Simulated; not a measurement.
**BSiH (singlet): inputs that go wrong at distance Si1–B2 = 2.988 Å**

3 inputs are run for BSiH (singlet) as typed; the log has to tell whether the result can be used and what must change.

Program: an electronic-structure code, Gaussian basis. Level of theory: the settings change from run to run. These are calculated values, not measurements.

26 further runs of the same task are left out: 2 for a known fault of the program, 17 that didn't finish, 7 set aside as unsound or not needed.

## 1. What is computed

The geometry derives from a PBE0/def2-TZVP stationary point (not a proven minimum). One bond is set to the value named and the two fragments are kept rigid.

3 atoms, charge 0, spin multiplicity 1.

Atoms are counted from 1 here; the program's logs count them from 0.

Bond lengths: B2–H3 1.186 Å.

## 2. Try 1

Input file in.yaml:

```yaml
crystal:
  periodic: [false, false, false]
  atoms:
    - {symbol: Si, position_ang: [0.000000, 0.000000, 2.387322]}
    - {symbol: B, position_ang: [0.000000, 0.000000, -0.600678]}
    - {symbol: H, position_ang: [0.000000, 0.000000, -1.786644]}
basis:
  gaussian: {orbitals: def2-SVP}
hamiltonian: {xc: pbe}
correlation: {active_space: {window: {electrons: 2, orbitals: 2}}}
```

Run with:

```bash
> dft run in.yaml --threads 1 --pin off --events-out ev --progress --plain --max-ram 2393MiB
```

Log:

```text
Error: invalid value for `correlation.active_space`: it starts from restricted Hartree–Fock orbitals; set hamiltonian.xc: hf without magnetization.spin_polarized
```

It took 0.03 s on 1 thread of Arm Neoverse V2, shared host.

What is wrong: The run was refused. An active space is asked on a functional's orbitals. To mend it, start from Hartree-Fock.

## 3. Try 2

Input file in.yaml:

```yaml
crystal:
  periodic: [false, false, false]
  atoms:
    - {symbol: Si, position_ang: [0.000000, 0.000000, -0.600678]}
    - {symbol: B, position_ang: [0.000000, 0.000000, -0.600678]}
    - {symbol: H, position_ang: [0.000000, 0.000000, -1.786644]}
basis:
  gaussian: {orbitals: def2-SVP}
correlation: {method: fic_nevpt4_sd, electrons: valence, active_space: {window: {electrons: 8, orbitals: 5}}}
scf: {lower_state_search: off}
```

The command is unchanged.

Log:

```text
Error: two nuclei lie on one point
```

Run time: 0.03 s. Hardware: 1 thread of Arm Neoverse V2, shared host.

What is wrong: The run was refused. One atom lies on top of another. The shortest distance is 0.00 Å, against 1.19 Å in the geometry of step 1. Fix: restore its position.

## 4. Try 3

Input file in.yaml:

```yaml
crystal:
  periodic: [false, false, false]
  atoms:
    - {symbol: Si, position_ang: [0.000000, 0.000000, 2.387322]}
    - {symbol: B, position_ang: [0.000000, 0.000000, -0.600678]}
    - {symbol: H, position_ang: [0.000000, 0.000000, -1.786644]}
basis:
  gaussian: {orbitals: 6-31G}
hamiltonian: {xc: r2scan}
correlation: {method: sc_nevpt2, electrons: all, active_space: {window: {electrons: 2, orbitals: 2}}}
```

The command is unchanged.

Log:

```text
Error: invalid value for `correlation.active_space`: it starts from restricted Hartree–Fock orbitals; set hamiltonian.xc: hf without magnetization.spin_polarized
```

Run time: 0.03 s. Hardware: 1 thread of Arm Neoverse V2, shared host.

Diagnosis: The run was refused. An active space is asked on a functional's orbitals. To mend it, start from Hartree-Fock.

## 5. How the runs ended

| try | level | ended | cause | time |
| --- | --- | --- | --- | --- |
| 1 | CASSCF(2,2)/def2-SVP | refused | an active space is asked on a functional's orbitals | 0.03 s |
| 2 | NEVPT4(SD)(8,5)/def2-SVP | refused | one atom lies on top of another | 0.03 s |
| 3 | NEVPT2(2,2)/6-31G | refused | an active space is asked on a functional's orbitals | 0.03 s |

3 refused.
